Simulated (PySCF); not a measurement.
Gas-phase reaction: 4 CH3SiH2 + C4H8 (1-butene) = 4 (CH3)2Si + 4 H

Energies from PySCF, thermal terms from the rigid-rotor harmonic-oscillator model, ideal gas at 1 bar. S°(298 K) at PBE0/def2-TZVP differs from the NASA 1993 table for C4H8 (1-butene) (-15 J/mol/K); whether the harmonic model or the table's entry is off was not settled. † marks an energy on the PBE0/def2-TZVP geometry and frequencies; other levels use their own. MP2 and CCSD(T) freeze the core. Open shells (unrestricted): CH3SiH2 (multiplicity 2), H (multiplicity 2); the rest are closed-shell singlets. B3LYP is the form with VWN-RPA correlation. No R ln 2 is added for the mirror-image form of (CH3)2Si. CH3SiH2, (CH3)2Si: computed as isolated molecules; such fragments, hydroxides, amides, oligomers or adducts are transient or little studied in the gas. MP2 isn't extrapolated to the basis-set limit; its ΔH°(298 K) is 889.2 kJ in def2-SVP and 872.4 kJ in def2-TZVPP. CCSD(T) isn't extrapolated to the basis-set limit. The harmonic model lacks anharmonicity and excited electronic states, which grow with temperature; levels with a mode under 35 cm⁻¹ are left out. Internal rotation in CH3SiH2, C4H8 (1-butene), (CH3)2Si is treated as a harmonic vibration of one conformer, which makes the entropy rough.

```tsv
level	ΔE electronic, kJ	ΔH°(298 K), kJ	ΔS°(298 K), J/K	ΔG°(1600 K), kJ
B3LYP/def2-TZVP†	976	921	282	396
CCSD(T)/def2-SVP†	954	899	282	374
M06-2X/def2-TZVP†	927	873	282	347
MP2/def2-SVP†	944	889	282	364
PBE/def2-SVP	950	898	283	374
PBE0/def2-QZVP†	961	907	282	381
PBE0/def2-SVP†	975	921	282	396
PBE0/def2-TZVP	965	910	282	385
r2SCAN/def2-TZVP†	1024	969	282	444
```
ΔH° is lowest at M06-2X/def2-TZVP† and highest at r2SCAN/def2-TZVP†. No reference value is set beside these.
